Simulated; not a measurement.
Input (RPA@PBE/cc-pVTZ):

Input:
```yaml
crystal:
  periodic: [false, false, false]
  atoms:
    - {symbol: C, position_ang: [-0.00031565, -0.01876434, 0.11346103]}
    - {symbol: C, position_ang: [-0.00366586, -0.21792541, 1.31771454]}
    - {symbol: C, position_ang: [0.00342830, 0.20380299, -1.23232147]}
    - {symbol: H, position_ang: [-0.00658048, -0.39119133, 2.36538959]}
    - {symbol: H, position_ang: [0.93286994, 0.33015230, -1.77073907]}
    - {symbol: H, position_ang: [-0.92297020, 0.25835959, -1.78777517]}
basis:
  gaussian:
    orbitals: cc-pVTZ
hamiltonian:
  xc: pbe
magnetization: {spin_polarized: true, initial_magnetization: 1}
correlation: {method: rpa, electrons: outside_noble_gas}
```

End of the output:

```
Functional definition: PBE
integrals: 0.11 GiB planned
751 factors; integrals over basis functions are off by at most 1.2e-3 eV
mean field: 0.40 GiB planned
mean field evaluation 1: about -3146.1708 eV, gradient 3.8e1 eV
mean field evaluation 2: about -3146.1688 eV, gradient 3.8e1 eV
mean field evaluation 4: about -3152.2468 eV, gradient 1.5e1 eV
mean field evaluation 8: about -3153.3834 eV, gradient 4.2e-1 eV
mean field evaluation 16: about -3153.3836 eV, gradient 7.7e-4 eV
mean field -3153.38355577 eV, -115.8847082344 hartree, gradient 2.7e-6 eV, S^2 0.761672; 0 other end points of the search recorded, 0 dependent functions left out
3 core orbitals not correlated
reference -3136.35945664 eV, -115.2590841309 hartree; 8, 7 occupied and 121, 122 virtual orbitals, 751 factors
Total energy: -3156.55948750 eV, -116.0014215728 hartree
```
